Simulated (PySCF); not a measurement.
Which setting was changed?

All runs: PySCF with density fitting, gas phase, non-relativistic, closed shells, each molecule at its own PBE0-D3(BJ)/def2-TZVP geometry. Shieldings use GIAOs. Starting from KT3/pcSseg-2, one thing was changed at a time: the functional to B97-2, the functional to PBE0, the functional to wB97X-D.

Changes against KT3/pcSseg-2 in 6 molecules:

```tsv
molecule	changed to	mean 17O shielding (ppm)	mean 1H shielding (ppm)	mean 15N shielding (ppm)	HOMO energy (eV)
CCCC(N)=O	B97-2	-18.8	+0.03	-0.8	-1.16
CCCC(N)=O	PBE0	-28.3	-0.08	-1.4	-1.46
CCCC(N)=O	wB97X-D	-28.1	+0.05	-1.8	-3.38
CCN(C)C=O	B97-2	-13.5	+0.04	+3.5	-0.94
CCN(C)C=O	PBE0	-22.0	-0.07	+2.9	-1.18
CCN(C)C=O	wB97X-D	-21.2	+0.05	+5.2	-3.01
CCNC(C)=O	B97-2	-17.1	+0.03	+1.3	-1.15
CCNC(C)=O	PBE0	-25.8	-0.08	+0.2	-1.44
CCNC(C)=O	wB97X-D	-25.7	+0.04	+1.5	-3.34
CCC(=O)NC	B97-2	-18.4	+0.05	+1.9	-1.15
CCC(=O)NC	PBE0	-26.9	-0.06	+1.9	-1.46
CCC(=O)NC	wB97X-D	-27.3	+0.06	+2.7	-3.36
CC(C)C(N)=O	B97-2	-18.9	+0.02	-1.3	-1.13
CC(C)C(N)=O	PBE0	-27.5	-0.09	-2.0	-1.43
CC(C)C(N)=O	wB97X-D	-28.5	+0.03	-2.6	-3.34
C1COCCN1	B97-2	+20.3	+0.12	+9.6	-0.98
C1COCCN1	PBE0	+22.0	+0.01	+11.1	-1.24
C1COCCN1	wB97X-D	+28.1	+0.16	+13.5	-3.11
```

For `CC(=O)N(C)C` the KT3/pcSseg-2 run gave mean 17O shielding -68.8 ppm, mean 1H shielding 28.96 ppm, mean 15N shielding 140.9 ppm, HOMO energy -5.71 eV. The changed runs lost their labels:

```csv
run,mean 17O shielding (ppm),mean 1H shielding (ppm),mean 15N shielding (ppm),HOMO energy (eV)
A,-90.8,29.01,146.5,-8.77
B,-83.3,29.00,144.3,-6.69
C,-91.9,28.88,144.6,-6.94
```

Which run belongs to which change?

A: wB97X-D; B: B97-2; C: PBE0.

```csv
run,"change of mean 17O shielding (ppm), here / mean of the others","change of mean 1H shielding (ppm), here / mean of the others","change of mean 15N shielding (ppm), here / mean of the others","change of HOMO energy (eV), here / mean of the others",next best match
A,-22.0 / -17.1,+0.05 / +0.07,+5.6 / +3.1,-3.06 / -3.26,PBE0
B,-14.5 / -11.1,+0.04 / +0.05,+3.4 / +2.4,-0.98 / -1.08,PBE0
C,-23.1 / -18.1,-0.08 / -0.06,+3.7 / +2.1,-1.23 / -1.37,B97-2
```

Each run is given to the change whose mean effect on the other molecules lies nearest, every quantity measured in units of its scatter between molecules.

Would one quantity have been enough? Give each run to the change with the nearest mean effect on that quantity alone.

HOMO energy: 3 of 3 runs rightly; mean 1H shielding: 2 of 3 runs rightly; mean 17O shielding: 1 of 3 runs rightly; mean 15N shielding: 1 of 3 runs rightly.

Only sets that this rule tells apart clearly are shown.

Wall times with 15 atoms in the input: B97-2/pcSseg-2 NMR shielding (7 runs), 29 to 49 s each; PBE0/pcSseg-2 NMR shielding (7 runs), 30 to 58 s each; wB97X-D/pcSseg-2 NMR shielding (7 runs), 39 to 66 s each; KT3/pcSseg-2 NMR shielding (7 runs), 48 to 80 s each. They ran on one thread of various AMD EPYC and Arm Neoverse processors. The times give a sense of scale, and aren't a controlled comparison. The hosts were shared, so the times are rough.
